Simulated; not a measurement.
The input, for the program:

```yaml
crystal:
  periodic: [false, false, false]
  atoms:
    - {symbol: Sc, position_ang: [0.000000, 0.000000, 0.000000]}
    - {symbol: B, position_ang: [0.000000, 0.000000, 3.493000]}
basis:
  gaussian: {orbitals: def2-SVP, point_charges: [{charge: -1.00, position_ang: [2.586, 0.727, 0.499]}]}
magnetization: {spin_polarized: false, initial_magnetization: 2}
correlation: {method: sc_nevpt2, electrons: outside_noble_gas, active_space: {window: {electrons: 12, orbitals: 14}}}
scf: {lower_state_search: off}
```

```sh
$ dft run in.yaml --threads 1 --pin off --events-out ev --progress --plain --max-ram 2393MiB
```

**Question.** How does this run end?

**Answer.** Out of memory. The settings were drawn as a stress test.
```
these checks for a lower state are left out or cut short: stability, starts, cluster_reference, orbital_swaps, neighbouring_geometries, increment
492 factors; integrals over basis functions are off by at most 2.1e-4 eV
mean field evaluation 1: about -21334.4948 eV, gradient 1.5e1 eV
mean field evaluation 2: about -21334.4943 eV, gradient 1.5e1 eV
mean field evaluation 4: about -21335.9489 eV, gradient 9.7e0 eV
mean field evaluation 8: about -21337.7560 eV, gradient 2.4e0 eV
mean field evaluation 16: about -21338.9023 eV, gradient 6.3e-1 eV
mean field -21338.91715649 eV, -784.1907414633 hartree, gradient 6.3e-6 eV, S^2 2.000000; 0 other end points of the search recorded, 0 dependent functions left out
reference -21338.91715649 eV, -784.1907414633 hartree; 14, 12 occupied and 31, 33 virtual orbitals, 492 factors
Error: with vectors over 9018009 determinants and the model space of their search the run needs 3.03 GiB of the host's memory, and 2.33 GiB are given
refused for memory
```

Cost: the run behind this (2 atoms in its input) lasted 0.78 s of wall time on one thread of Arm Neoverse N1. The machine was shared, and the program was a development build.
